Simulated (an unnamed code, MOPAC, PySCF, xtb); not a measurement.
Complex: NH3 (SMILES N) (first 4 atoms) with C2H4 (SMILES C=C); geometry from B3LYP-D3(BJ)/def2-TZVP, rigid monomers moved along the line of their centres of mass till N1···H10 is 2.87 Å.
(charge 0, multiplicity 1):
| atom | x (Å) | y (Å) | z (Å) |
|---|---|---|---|
| N | 0.1230 | -0.0871 | -0.1661 |
| H | 0.3289 | 0.7078 | -0.7604 |
| H | 0.7236 | -0.8490 | -0.4598 |
| H | -0.8335 | -0.3655 | -0.3544 |
| C | -0.4497 | -0.2947 | 4.5154 |
| C | 0.3445 | 0.4387 | 3.7480 |
| H | -1.1406 | -1.0141 | 4.0907 |
| H | -0.4454 | -0.2102 | 5.5959 |
| H | 1.0328 | 1.1558 | 4.1819 |
| H | 0.3376 | 0.3504 | 2.6667 |

Interaction energies are E(AB) − E(A) − E(B) at the monomers' geometry in the complex; basis-set methods are counterpoise corrected.

The state that AM1 reach isn't checked.

The values were computed with the unnamed code (Gaussian orbitals); MOPAC for AM1 (differences of heats of formation); PySCF for the dispersion terms; xtb for the GFN methods.

**Question.** One of these levels gives -1.3 kJ/mol for the interaction energy. Which one is it?
A) GFN2-xTB
B) AM1
C) PBE-D4/def2-TZVPPD

**Answer.** B, AM1. The others give -4.3 (GFN2-xTB), -6.1 (PBE-D4/def2-TZVPPD)

The unnamed code is a program for electronic structure.
